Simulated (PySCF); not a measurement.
Choosing a molecule for a target property.

Each SMILES stands for a single optimised conformer of the isolated species, non-relativistic unless stated. Electronic properties by PySCF.

Dipoles, sizes and rotational constants follow the conformer. The torsions of the flexible species, by atom-mapped SMILES:
- `[N:1]#[C:2]/[C:3](=[CH:4]/[F:5])[O:6][CH:7]=[O:8]`: C2–C3–O6–C7 3°, C3–O6–C7–O8 0°
- `[CH3:1][C:2]#[C:3][CH2:4][C:5](=[O:6])[O:7][SiH3:8]`: C3–C4–C5–O6 97°, C4–C5–O7–Si8 177°
- `[CH2:1]=[C:2]([CH:3]=[O:4])[SiH2:5][SH:6]`: C1–C2–C3–O4 180°, C1–C2–Si5–S6 0°, H–S6–Si5–C2 180°
- `[O:1]=[C:2]=[P:3][CH2:4][C:5]([F:6])([F:7])[F:8]`: C2–P3–C4–C5 -70°, P3–C4–C5–F6 -54°

The conformers of `C1=C[C@H]2C=C[C@@H]1C2` aren't listed.

Task: Wanted: electronic spatial extent ⟨r²⟩ about the centre of nuclear charge below 1060 bohr² (CAM-B3LYP/def2-SVPD) and static isotropic polarisability above 63 au (CAM-B3LYP/def2-SVPD), at GFN2-xTB geometries. Which candidate meets both?
A. `O=C=PCC(F)(F)F`
B. `C=C(C=O)[SiH2]S`
C. `CC#CCC(=O)O[SiH3]`
D. `N#C/C(=C/F)OC=O`

Result: B. Computed values:
```
          species  electronic spatial extent ⟨r²⟩ about the centre of nuclear charge  static isotropic polarisability
  N#C/C(=C/F)OC=O                                                          927 bohr²                          60.4 au
  C=C(C=O)[SiH2]S                                                         1037 bohr²                          85.7 au
   O=C=PCC(F)(F)F                                                         1082 bohr²                          65.8 au
CC#CCC(=O)O[SiH3]                                                         1633 bohr²                          89.1 au
```

Task: Wanted: HOMO energy above -8.5 eV (CAM-B3LYP/def2-SVPD) and lowest triplet excitation (Tamm–Dancoff) above 3.4 eV (TDA CAM-B3LYP/def2-SVPD), at GFN2-xTB geometries. Which candidate meets both?
A. `CC#CCC(=O)O[SiH3]`
B. `O=C=PCC(F)(F)F`
C. `C1=C[C@H]2C=C[C@@H]1C2`
D. `C=C(C=O)[SiH2]S`

Result: C. Computed values:
```
               species  HOMO energy  lowest triplet excitation (Tamm–Dancoff)
     CC#CCC(=O)O[SiH3]     -8.80 eV                                   5.17 eV
       C=C(C=O)[SiH2]S     -8.68 eV                                   3.36 eV
        O=C=PCC(F)(F)F     -8.35 eV                                   2.46 eV
C1=C[C@H]2C=C[C@@H]1C2     -7.74 eV                                   3.52 eV
```

Task: Wanted: HOMO–LUMO gap above 9 eV (CAM-B3LYP/def2-SVPD) and lowest singlet excitation above 5.4 eV (TDDFT CAM-B3LYP/def2-SVPD), at GFN2-xTB geometries. Which candidate meets both?
A. `C1=C[C@H]2C=C[C@@H]1C2`
B. `O=C=PCC(F)(F)F`
C. `O=CC(=C)[SiH2]S`
D. `CC#CCC(=O)O[SiH3]`
E. `O(/C(C#N)=C\F)C=O`

Result: D. Computed values:
```
               species  HOMO–LUMO gap  lowest singlet excitation
        O=C=PCC(F)(F)F        7.15 eV                    2.81 eV
       O=CC(=C)[SiH2]S        7.51 eV                    3.88 eV
C1=C[C@H]2C=C[C@@H]1C2        8.53 eV                    5.14 eV
     O(/C(C#N)=C\F)C=O        8.67 eV                    5.62 eV
     CC#CCC(=O)O[SiH3]        9.66 eV                    5.74 eV
```

Time and hardware: 5 timed runs behind this (TDDFT CAM-B3LYP/def2-SVPD; inputs of 10 to 16 atoms) needed 27 s to 2.6 min of wall time each (median 56 s), on one thread of various Arm Neoverse and Intel Xeon processors (where recorded). Some hosts were shared, so the times are rough.
